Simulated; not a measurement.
Cubic perovskite KNbO3 (cubic high-temperature phase)

All values below come from PBE0+SOC (plane waves, PAW).

Run with plane-wave cutoff 460 eV, 6×6×6 k mesh, Fermi–Dirac smearing 0.01 eV, PAW data made under PBE.

Cell: measured lattice: a = 4.020 Å, b = 4.020 Å, c = 4.020 Å, α = 90.00°, β = 90.00°, γ = 90.00°.

- band gap = 3.47 eV (on the SCF k mesh) (indirect)
- smallest direct gap on the k points sampled = 4.13 eV

Note: held by symmetry at 0 K, a high-temperature phase can be a saddle point; cell and atoms aren't relaxed at this level (pressure -5.6 GPa).

Computed values are for the static lattice.

The program is a first-principles code.
